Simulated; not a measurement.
Redistribution: C4H10 + C2H2S → C4H10S + C2H2

Species: C4H10 (butane) `CCCC`, singlet; C2H2S (ethynethiol) `C#CS`, singlet; C4H10S (1-butanethiol) `CCCCS`, singlet; C2H2 (acetylene) `C#C`, singlet. The partners trade H for SH; both sit on C, so the bond types are kept.

Shapes, held fixed at every level: PBE0-D4/def2-TZVP. Flexible molecules stand in one conformer, not always the lowest. Programs: an electronic-structure code. The zero-point and thermal change to 298 K, harmonic and unscaled (PBE0-D4/def2-TZVP), is -0.1 kJ/mol.

```
                level                    kind  ΔH(298 K) (kJ/mol)  less CCSD(T)/CBS estimate
    PBE-D4/def2-TZVPP                     GGA               +18.8                      +15.5
 r2SCAN-D4/def2-TZVPP                meta-GGA               +16.6                      +13.3
  B3LYP-D4/def2-TZVPP           global hybrid               +14.0                      +10.7
r2SCAN0-D4/def2-TZVPP           global hybrid               +13.9                      +10.6
   wB97M-V/def2-TZVPP  range-separated hybrid                +7.1                       +3.8
   wB97X-V/def2-TZVPP  range-separated hybrid                +7.9                       +4.6
        CCSD/def2-SVP   coupled cluster or CI                +9.4                       +6.1
 CCSD(T)/CBS estimate   coupled cluster or CI                +3.3                        0.0
```

The highest level, CCSD(T)/CBS estimate, gives ΔH(298 K) = +3.3 kJ/mol; the levels span +3.3 to +18.8. That is about zero within the method's error. The column of differences is taken from that level and isn't an error. No measured value is set beside it here. The CBS estimate extrapolates MP2 from def2-TZVPP and def2-QZVPP and adds CCSD(T) − MP2 in the triple-zeta set, cores frozen.

Time and hardware: 32 of the runs behind this (inputs of 4 to 15 atoms) took 0.25 s to 4.7 min of wall time each (median 5.2 s), on 2 to 4 threads of Arm Neoverse V1 (where recorded). Among them: PBE-D4/def2-TZVPP single point (4 runs), 0.4 to 3.8 s each; B3LYP-D4/def2-TZVPP single point (4 runs), 0.45 to 8 s each; wB97X-V/def2-TZVPP single point (4 runs), 0.85 to 12 s each; PBE0-D4/def2-TZVP vibrational analysis (4 runs), 6 s to 4.7 min each. This isn't a like-for-like benchmark. Some hosts were shared, so the times are rough. The program was a development build.
